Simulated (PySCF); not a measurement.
# Complexes of dimethyl ether

Gas-phase complexes of dimethyl ether, each in one structure from a short search with a few starts, optimised by PBE0-D3(BJ)/def2-SVPD; other ways of binding may lie lower. Energies in kcal/mol, wB97M-D3(BJ)/def2-SVPD, counterpoise-corrected (PySCF): interaction is complex less parts frozen as they stand in it, binding adds what it costs to deform them. Contacts are written partner···dimethyl ether; electrostatic, Pauli and orbital are terms of the uncorrected same energy, whose rest is dispersion or correlation.

1 other partner is left out, for which the search missed the form known or expected to bind best.

No frequency run checks that these structures are minima.

(1) Order these partners of dimethyl ether by binding energy, strongest first: chlorine monofluoride, hydrogen cyanide, GeH3F, bromine monofluoride, boron trifluoride, boron trichloride, formaldehyde.

Answers

(1) boron trifluoride (-16.5), boron trichloride (-15.8), bromine monofluoride (-11.0), chlorine monofluoride (-8.0), GeH3F (-6.7), hydrogen cyanide (-6.1), formaldehyde (-4.2).
```json
{"partner": "boron trifluoride", "contact": "B···O", "distance (Å)": "1.66", "binding": "-16.5", "interaction": "-35.8", "electrostatic": "-75.5", "Pauli": "101.2", "orbital": "-61.6"}
{"partner": "boron trichloride", "contact": "B···O", "distance (Å)": "1.61", "binding": "-15.8", "interaction": "-40.9", "electrostatic": "-98.9", "Pauli": "150.6", "orbital": "-90.5"}
{"partner": "bromine monofluoride", "contact": "Br···O", "distance (Å)": "2.33", "binding": "-11.0", "interaction": "-11.5", "electrostatic": "-28.2", "Pauli": "37.0", "orbital": "-19.8"}
{"partner": "chlorine monofluoride", "contact": "Cl···O", "distance (Å)": "2.30", "binding": "-8.0", "interaction": "-8.6", "electrostatic": "-22.0", "Pauli": "30.6", "orbital": "-16.9"}
{"partner": "GeH3F", "contact": "Ge···O", "distance (Å)": "2.61", "binding": "-6.7", "interaction": "-7.3", "electrostatic": "-15.1", "Pauli": "16.9", "orbital": "-7.9"}
{"partner": "hydrogen cyanide", "contact": "H···O", "distance (Å)": "1.90", "binding": "-6.1", "interaction": "-6.2", "electrostatic": "-9.3", "Pauli": "8.8", "orbital": "-5.6"}
{"partner": "formaldehyde", "contact": "C···O", "distance (Å)": "2.63", "binding": "-4.2", "interaction": "-4.2", "electrostatic": "-7.6", "Pauli": "8.7", "orbital": "-4.1"}
```

Run times: 7 timed runs behind this (inputs of 11 to 14 atoms) took 36 to 85 s of wall time each (median 50 s), on one thread of various Arm Neoverse and Intel Xeon processors. The hosts were shared with other jobs.
